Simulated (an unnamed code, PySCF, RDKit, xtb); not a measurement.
# NaNH2S: from the formula to a structure, part 3 of 3

Given the formula NaNH2S and nothing else, which arrangement of the atoms is the most stable in the gas at 200 K, and what are its properties?

xtb, the unnamed code and PySCF; isolated molecules. Earlier steps stand in the parts before.

**10. c963a at CCSD(T)/def2-TZVPP**

input.yaml

```yaml
crystal:
  periodic: [false, false, false]
  atoms:
    - {symbol: N, position_ang: [-1.858071, 0.938530, -0.146766]}
    - {symbol: Na, position_ang: [1.293488, 1.682046, 1.119067]}
    - {symbol: S, position_ang: [-0.205518, 0.338970, -0.396372]}
    - {symbol: H, position_ang: [-2.146911, 0.821009, 0.823892]}
    - {symbol: H, position_ang: [-1.925751, 1.930065, -0.374173]}
basis:
  gaussian: {orbitals: def2-TZVPP}
correlation: {method: ccsd_t, frozen_orbitals: {"N": 1, Na: 1, H: 0, S: 5}}
```

Started as:

```sh
$ dft run input.yaml --threads 1 --pin off --max-ram 2610MiB --events-out events.jsonl --progress --plain --runs-dir runs
```

The program printed (excerpt; [...] marks lines left out):

```text
Warning: RAYON_NUM_THREADS=1 ignored (pool sized by the plan → 1); use --threads N
Functional definition: HF
  name "HF"
[...]
878 factors; integrals over basis functions are off by at most 6.9e-4 eV
[...]
mean field -16735.74540369 eV, -615.0272996901 hartree, gradient 2.7e-6 eV, S^2 0.000000; 0 other end points of the search recorded, 0 dependent functions left out
7 core orbitals not correlated: weight in the atoms' cores, before any rotation towards them, 1.000 or more for the frozen orbitals, at most 0.000 for the correlated occupied ones
reference -16735.74540369 eV, -615.0272996901 hartree; 11, 11 occupied and 115, 115 virtual orbitals, 878 factors
second order -15.42383945 eV of doubles, -0.00000000 eV of singles
cycle   1  -15.77590531 eV  change   -3.5e-1 eV  update   8.0e-2
[...]
cycle  12  -16.16086557 eV  change   -1.7e-5 eV  update   1.7e-5
perturbative correction -0.57539494 eV, -0.0211453739 hartree
Total energy: -16752.48166420 eV, -615.6423459196 hartree
```

Run time: 27 s. Hardware: 1 thread of Arm Neoverse V1, shared host; peak memory 0.72 GiB.

**11. Putting it together**

Energies in kcal/mol from c702a; G adds the thermal terms to the CCSD(T)/def2-TZVPP energy.

```
label            SMILES     spin  B3LYP-D3(BJ)/def2-SVP  HF/def2-TZVPP  MP2/def2-TZVPP  CCSD(T)/def2-TZVPP     G  share at equilibrium     T1
c702a  [NH2]1[Na][S]1 ‡  singlet                    0.0            0.0             0.0                 0.0   0.0               100.0 %  0.010
c963a          N[S][Na]  singlet                   12.9           12.4            13.0                13.1  12.1               < 0.1 %  0.013
c083a  [NH]1[Na][SH]1 ‡  singlet                   25.3           24.5            20.7                21.3  18.1               < 0.1 %  0.012
```

‡ marks the bonded skeleton alone, with all bonds drawn single: no Lewis structure was assigned that passes a check against the bond lengths.

Lowest found: c702a, `[NH2]1[Na][S]1` ‡, a singlet of point group Cs. Bond lengths: N1–Na2 2.306 Å, N1–S3 1.850 Å, Na2–S3 2.483 Å, N1–H4 1.022 Å, N1–H5 1.022 Å. Angles: N1–Na2–S3 45.3°, Na2–N1–S3 72.4°, N1–S3–Na2 62.3°, Na2–N1–H4 126.7°, Na2–N1–H5 126.7°, S3–N1–H4 107.3°, S3–N1–H5 107.3°, H4–N1–H5 104.8°.

```xyz
5

N    -0.9592    1.0383   -0.2293
Na    0.5487    1.6705    1.3962
S    -1.9135    1.3586    1.3230
H    -1.1739    0.0840   -0.5258
H    -1.3574    1.6340   -0.9583
```

‡ marks the bonded skeleton alone, with all bonds drawn single: no Lewis structure was assigned that passes a check against the bond lengths.

**12. Density, orbitals and dipole (PBE0/def2-TZVPD)**

input.yaml

```yaml
crystal:
  periodic: [false, false, false]
  atoms:
    - {symbol: "N", position_ang: [-0.959237, 1.038346, -0.229292]}
    - {symbol: Na, position_ang: [0.548730, 1.670543, 1.396201]}
    - {symbol: S, position_ang: [-1.913522, 1.358601, 1.322953]}
    - {symbol: H, position_ang: [-1.173902, 0.084033, -0.525770]}
    - {symbol: H, position_ang: [-1.357362, 1.633960, -0.958286]}
basis:
  gaussian:
    orbitals: def2-TZVPD
magnetization:
  spin_polarized: false
  initial_magnetization: 0
hamiltonian:
  xc: {name: PBE0}
output:
  forces: true
  orbitals: {seedname: orbitals}
```

Started as:

```sh
$ dft run input.yaml --threads 1 --pin off --max-ram 2610MiB --events-out events.jsonl --progress --plain --runs-dir runs
```

The program printed (excerpt; [...] marks lines left out):

```text
Warning: RAYON_NUM_THREADS=1 ignored (pool sized by the plan → 1); use --threads N
Functional definition: PBE0
  name "PBE0"
[...]
926 factors; their error is unknown
[...]
mean field -16767.33924160 eV, -616.1883518181 hartree, gradient 3.7e-5 eV, S^2 0.000000; 0 other end points of the search recorded, 0 dependent functions left out
[...]
reference -16767.33928523 eV, -616.1883534216 hartree; 18, 18 occupied and 118, 118 virtual orbitals, 926 factors
Total energy: -16767.33928523 eV, -616.1883534216 hartree
Atom 0 at    -0.959237     1.038346    -0.229292 Å, force    -0.397186    -0.021363     0.091515 eV/Å
Atom 1 at     0.548730     1.670543     1.396201 Å, force    -0.007628    -0.004052    -0.011231 eV/Å
Atom 2 at    -1.913522     1.358601     1.322953 Å, force     0.279843    -0.117800    -0.540562 eV/Å
Atom 3 at    -1.173902     0.084033    -0.525770 Å, force     0.035430     0.299975     0.166479 eV/Å
Atom 4 at    -1.357362     1.633960    -0.958286 Å, force     0.089541    -0.156760     0.293799 eV/Å
Dipole moment:     1.495154     0.138917    -0.136515 e Å
```

Run time: 4.5 s. Hardware: 1 thread of Arm Neoverse V1, shared host.

**13. Frequencies after a tight-binding relaxation (GFN2-xTB)**

start.xyz

```xyz
5
c702a
N     -0.959237     1.038346    -0.229292
Na     0.548730     1.670543     1.396201
S     -1.913522     1.358601     1.322953
H     -1.173902     0.084033    -0.525770
H     -1.357362     1.633960    -0.958286
```

Started as:

```sh
$ xtb start.xyz --gfn 2 --ohess tight
```

The program printed (excerpt; [...] marks lines left out):

```text
[...]
         ::                     SUMMARY                     ::
         :::::::::::::::::::::::::::::::::::::::::::::::::::::
         :: total energy              -7.398945506532 Eh    ::
         :: gradient norm              0.000111117384 Eh/a0 ::
         :: HOMO-LUMO gap              1.205635719874 eV    ::
         ::.................................................::
         :: SCC energy                -7.440983656908 Eh    ::
         :: -> isotropic ES            0.067789017824 Eh    ::
         :: -> anisotropic ES         -0.005625836642 Eh    ::
         :: -> anisotropic XC          0.009363628347 Eh    ::
         :: -> dispersion             -0.001758043155 Eh    ::
         :: repulsion energy           0.042038150377 Eh    ::
         :: add. restraining           0.000000000000 Eh    ::
         :: total charge               0.000000000035 e     ::
         :::::::::::::::::::::::::::::::::::::::::::::::::::::
[...]
          | TOTAL ENERGY               -7.398945506529 Eh   |
          | TOTAL ENTHALPY             -7.367119089570 Eh   |
          | TOTAL FREE ENERGY          -7.401067921453 Eh   |
          | GRADIENT NORM               0.000111063115 Eh/α |
[...]
```

**14. Electronic excitations (TD-CAM-B3LYP/def2-SVPD)**

An in-house driver calls PySCF's response routines at TD-CAM-B3LYP/def2-SVPD; it has no typed input.

The program printed:

```text
coarse grid: 5552 points
cycle   1  E = -616.1208142546  dE = -5.578e-02  |g| = 3.365e-01  |ddm| = 2.269e+00
cycle   2  E = -616.1429478943  dE = -2.213e-02  |g| = 2.768e-01  |ddm| = 1.125e+00
cycle   3  E = -616.1665867807  dE = -2.364e-02  |g| = 2.757e-02  |ddm| = 3.973e-01
cycle   4  E = -616.1667749894  dE = -1.882e-04  |g| = 1.483e-02  |ddm| = 4.844e-02
cycle   5  E = -616.1668313897  dE = -5.640e-05  |g| = 7.036e-03  |ddm| = 3.337e-02
cycle   6  E = -616.1668471636  dE = -1.577e-05  |g| = 1.526e-03  |ddm| = 1.050e-02
cycle   7  E = -616.1668490119  dE = -1.848e-06  |g| = 3.485e-04  |ddm| = 4.771e-03
final grid: 44800 points
cycle   8  E = -616.2188158013  dE = -9.688e-06  |g| = 1.945e-03  |ddm| = 1.070e-02
cycle   9  E = -616.2188154393  dE =  3.619e-07  |g| = 2.419e-03  |ddm| = 4.160e-03
cycle  10  E = -616.2188166912  dE = -1.252e-06  |g| = 1.964e-04  |ddm| = 2.270e-03
cycle  11  E = -616.2188167061  dE = -1.490e-08  |g| = 6.114e-05  |ddm| = 4.009e-04
cycle  12  E = -616.2188167084  dE = -2.377e-09  |g| = 1.678e-05  |ddm| = 1.571e-04
cycle  13  E = -616.2188167088  dE = -3.427e-10  |g| = 6.751e-06  |ddm| = 6.851e-05
converged SCF energy = -616.2188167088

Static polarisability (au): isotropic 50.123, principal 44.976 49.356 56.036

Singlet excitations
state   eV       nm        f      main configurations
  1   2.8389    436.7   0.02577   H->L 0.93
  2   2.9918    414.4   0.01104   H-1->L 0.93
  3   3.8956    318.3   0.02172   H->L+1 0.60, H->L+5 0.22
  4   4.0295    307.7   0.00118   H-1->L+1 0.60, H-1->L+5 0.25
  5   4.4217    280.4   0.00872   H->L+2 0.93
  6   4.6471    266.8   0.00045   H-1->L+2 0.68, H->L+3 0.22
  7   4.7105    263.2   0.06236   H->L+3 0.60, H-1->L+2 0.23
  8   4.8554    255.4   0.06090   H-1->L+3 0.83

Triplet excitations (Tamm-Dancoff, eV): 2.6518 2.8896 3.3843
```

The roots found:

| excited state | energy (eV) | strength |
| --- | --- | --- |
| 1 | 2.839 | 0.0258 |
| 2 | 2.992 | 0.0110 |
| 3 | 3.896 | 0.0217 |
| 4 | 4.029 | 0.0012 |
| 5 | 4.422 | 0.0087 |
| 6 | 4.647 | 0.0004 |
| 7 | 4.710 | 0.0624 |
| 8 | 4.855 | 0.0609 |

**15. NMR shieldings (GIAO PBE0/pcSseg-1)**

An in-house driver calls PySCF's response routines at GIAO PBE0/pcSseg-1; it has no typed input.

The program printed:

```text
coarse grid: 5552 points
cycle   1  E = -616.0577723474  dE =  4.035e-03  |g| = 3.538e-01  |ddm| = 1.900e+00
cycle   2  E = -616.0527482949  dE =  5.024e-03  |g| = 4.047e-01  |ddm| = 1.066e+00
cycle   3  E = -616.1032303130  dE = -5.048e-02  |g| = 3.906e-02  |ddm| = 5.728e-01
cycle   4  E = -616.1034713346  dE = -2.410e-04  |g| = 1.470e-02  |ddm| = 3.936e-02
cycle   5  E = -616.1035048995  dE = -3.356e-05  |g| = 9.252e-03  |ddm| = 1.821e-02
cycle   6  E = -616.1035247850  dE = -1.989e-05  |g| = 1.361e-03  |ddm| = 8.098e-03
cycle   7  E = -616.1035254412  dE = -6.562e-07  |g| = 1.584e-04  |ddm| = 1.881e-03
final grid: 44800 points
cycle   8  E = -616.1211409769  dE = -1.076e-05  |g| = 6.872e-03  |ddm| = 1.262e-02
cycle   9  E = -616.1211255408  dE =  1.544e-05  |g| = 1.068e-02  |ddm| = 1.205e-02
cycle  10  E = -616.1211503000  dE = -2.476e-05  |g| = 9.568e-04  |ddm| = 7.892e-03
cycle  11  E = -616.1211504711  dE = -1.711e-07  |g| = 8.782e-05  |ddm| = 7.089e-04
cycle  12  E = -616.1211504726  dE = -1.500e-09  |g| = 4.114e-05  |ddm| = 1.367e-04
cycle  13  E = -616.1211504730  dE = -4.280e-10  |g| = 5.596e-06  |ddm| = 5.289e-05
converged SCF energy = -616.1211504730

GIAO shielding tensors (ppm)
atom      isotropic    diamagn.    paramagn.     s11        s22        s33       span
  0 N      274.536     312.604     -38.068    234.767    265.117    323.725     88.958
  1 Na     552.433     627.860     -75.427    531.898    543.454    581.947     50.048
  2 S      148.582    1053.873    -905.291   -326.577   -276.913   1049.236   1375.813
  3 H       30.832      30.289       0.543     21.005     29.628     41.863     20.859
  4 H       30.832      30.141       0.690     21.004     29.628     41.863     20.859
```

Isotropic shieldings (absolute, not shifts):

| atoms | shielding (ppm) |
| --- | --- |
| N1 | 274.5 |
| Na2 | 552.4 |
| S3 | 148.6 |
| H4 | 30.83 |
| H5 | 30.83 |

**16. The cation at the same geometry (PBE0/def2-TZVPD)**

input.yaml

```yaml
crystal:
  periodic: [false, false, false]
  atoms:
    - symbol: "N"
      position_ang: [-0.959237, 1.038346, -0.229292]
    - symbol: Na
      position_ang: [0.548730, 1.670543, 1.396201]
    - symbol: S
      position_ang: [-1.913522, 1.358601, 1.322953]
    - symbol: H
      position_ang: [-1.173902, 0.084033, -0.525770]
    - symbol: H
      position_ang: [-1.357362, 1.633960, -0.958286]
basis:
  gaussian:
    orbitals: def2-TZVPD
total_charge: 1
magnetization:
  spin_polarized: true
  initial_magnetization: 1
hamiltonian:
  xc: {name: PBE0}
```

Started as:

```sh
$ dft run input.yaml --threads 1 --pin off --max-ram 2610MiB --events-out events.jsonl --progress --plain --runs-dir runs
```

The program printed (excerpt; [...] marks lines left out):

```text
Warning: RAYON_NUM_THREADS=1 ignored (pool sized by the plan → 1); use --threads N
Functional definition: PBE0
  name "PBE0"
[...]
926 factors; their error is unknown
[...]
mean field -16760.24361938 eV, -615.9275925111 hartree, gradient 8.9e-6 eV, S^2 0.755518; 2 other end points of the search recorded, 0 dependent functions left out
reference -16760.24365234 eV, -615.9275937224 hartree; 18, 17 occupied and 118, 119 virtual orbitals, 926 factors
Total energy: -16760.24365234 eV, -615.9275937224 hartree
```

Wall time 22 s (1 thread of Arm Neoverse V1, shared host).

Difference from the parent: 7.10 eV.

**17. The anion at the same geometry (PBE0/def2-TZVPD)**

input.yaml

```yaml
crystal:
  periodic: [false, false, false]
  atoms:
    - {symbol: N, position_ang: [-0.959237, 1.038346, -0.229292]}
    - {symbol: Na, position_ang: [0.548730, 1.670543, 1.396201]}
    - {symbol: S, position_ang: [-1.913522, 1.358601, 1.322953]}
    - {symbol: H, position_ang: [-1.173902, 0.084033, -0.525770]}
    - {symbol: H, position_ang: [-1.357362, 1.633960, -0.958286]}
basis:
  gaussian: {orbitals: def2-TZVPD}
total_charge: -1
magnetization: {spin_polarized: true, initial_magnetization: 1}
hamiltonian: {xc: pbe0}
scf: {lower_state_search: off}
```

Started as:

```sh
$ dft run input.yaml --threads 1 --pin off --max-ram 2610MiB --events-out events.jsonl --progress --plain --runs-dir runs
```

The program printed (excerpt; [...] marks lines left out):

```text
Warning: RAYON_NUM_THREADS=1 ignored (pool sized by the plan → 1); use --threads N
Functional definition: PBE0
  name "PBE0"
[...]
926 factors; their error is unknown
[...]
mean field -16767.81992689 eV, -616.2060166767 hartree, gradient 8.5e-6 eV, S^2 0.750178; 0 other end points of the search recorded, 0 dependent functions left out
reference -16767.81998357 eV, -616.2060187596 hartree; 19, 18 occupied and 117, 118 virtual orbitals, 926 factors
Total energy: -16767.81998357 eV, -616.2060187596 hartree
Checks for a lower state left out: stability, starts, cluster_reference, orbital_swaps, neighbouring_geometries, increment
```

Run time: 4.8 s. Hardware: 1 thread of Arm Neoverse V1, shared host.

Parent less the species with the added electron: 0.48 eV.

**18. The triplet at the same geometry (PBE0/def2-TZVPD)**

Edit input.yaml of step 17 so:

```diff
@@ -10,5 +10,3 @@
   gaussian: {orbitals: def2-TZVPD}
-total_charge: -1
-magnetization: {spin_polarized: true, initial_magnetization: 1}
-hamiltonian: {xc: pbe0}
-scf: {lower_state_search: off}
+magnetization: {spin_polarized: true, initial_magnetization: 2}
+hamiltonian: {xc: {name: PBE0}}
```

Started as:

```sh
$ dft run input.yaml --threads 1 --pin off --max-ram 2610MiB --events-out events.jsonl --progress --plain --runs-dir runs
```

The program printed (excerpt; [...] marks lines left out):

```text
Warning: RAYON_NUM_THREADS=1 ignored (pool sized by the plan → 1); use --threads N
Functional definition: PBE0
  name "PBE0"
[...]
926 factors; their error is unknown
[...]
mean field -16764.68656318 eV, -616.0908676840 hartree, gradient 1.4e-5 eV, S^2 2.004724; 5 other end points of the search recorded, 0 dependent functions left out
reference -16764.68660974 eV, -616.0908693954 hartree; 19, 17 occupied and 117, 119 virtual orbitals, 926 factors
Total energy: -16764.68660974 eV, -616.0908693954 hartree
```

It took 23 s on 1 thread of Arm Neoverse V1, shared host.

It lies 2.65 eV above the singlet.

**19. Stability of the closed-shell solution (PBE0/def2-SVP)**

calc.py

```python
from pyscf import gto, dft

mol = gto.Mole()
mol.atom = '''
N     -0.959237     1.038346    -0.229292
Na     0.548730     1.670543     1.396201
S     -1.913522     1.358601     1.322953
H     -1.173902     0.084033    -0.525770
H     -1.357362     1.633960    -0.958286
'''
mol.spin = 0
mol.max_memory = 1860
mol.basis = 'def2-svp'
mol.verbose = 3
mol.build()

myscf = dft.RKS(mol)
myscf.xc = 'pbe0'
myscf = myscf.density_fit(auxbasis='def2-universal-jkfit')
myscf.max_cycle = 100
myscf.grids.level = 3
myscf.kernel()
if not myscf.converged:
    myscf = myscf.newton().run(myscf.mo_coeff, myscf.mo_occ)

e_tot = myscf.e_tot
print('Final energy', e_tot)
mo_i, mo_e, stable_i, stable_e = myscf.stability(internal=True, external=True, return_status=True)
print('stable: internal', stable_i, 'external', stable_e)
```

Started as:

```sh
$ OMP_NUM_THREADS=1 python calc.py
```

The program printed:

```text
converged SCF energy = -615.922261295342
Final energy -615.9222612953417
<class 'pyscf.df.df_jk.DFRKS'> wavefunction is stable in the internal stability analysis
<class 'pyscf.df.df_jk.DFRKS'> wavefunction is stable in the real -> complex stability analysis
<class 'pyscf.df.df_jk.DFRKS'> wavefunction is stable in the RHF/RKS -> UHF/UKS stability analysis
stable: internal True external True
```

**20. What came out**

What follows sums up all 3 parts.

```
                                                        quantity                                                                   value
                                          lowest structure found                                           [NH2]1[Na][S]1 ‡, singlet, Cs
                                                   next finalist                            N[S][Na], singlet, 12.1 kcal/mol higher in G
                       share at equilibrium, among the finalists                                                                 100.0 %
                                                          funnel  19 starts, 6 minima at GFN2-xTB, 6 screening runs, 3 relaxed, 3 ranked
harmonic wavenumbers, lowest and highest (B3LYP-D3(BJ)/def2-SVP)                                                       266 and 3532 cm⁻¹
                             rotational constants, same geometry                                              0.452, 0.1979, 0.1407 cm⁻¹
                                 dipole moment (PBE0/def2-TZVPD)                                                                  7.24 D
                                   HOMO energy (PBE0/def2-TZVPD)                                                                -4.87 eV
                                   LUMO energy (PBE0/def2-TZVPD)                                                                -1.31 eV
                                 HOMO–LUMO gap (PBE0/def2-TZVPD)                                                                 3.56 eV
                      lowest excitation (TD-CAM-B3LYP/def2-SVPD)                                                     2.84 eV (f = 0.026)
                    strongest of the states computed, same level                                                     4.71 eV (f = 0.062)
             lowest triplet excitation, same level, Tamm-Dancoff                                                                 2.65 eV
                                      vertical ionisation energy                                                                 7.10 eV
                                      vertical electron affinity                                                                 0.48 eV
                                   vertical triplet less singlet                                                                +2.65 eV
```

The lowest structure found is `[NH2]1[Na][S]1` ‡. The next finalist is drawn with the same bonds, or is the same ion pair with the metal elsewhere. B3LYP-D3(BJ)/def2-SVP, HF/def2-TZVPP and MP2/def2-TZVPP already put its bonding pattern lowest among the structures in one piece. Lowest found is not proven lowest: the search is finite, and each finalist counts with one conformer. Bonds to the alkali or alkaline-earth atom are largely ionic, and its place along soft bends is ill-defined. The lowest isomer need not be the one that is made and kept in a bottle, which depends on barriers.

‡ marks the bonded skeleton alone, with all bonds drawn single: no Lewis structure was assigned that passes a check against the bond lengths.
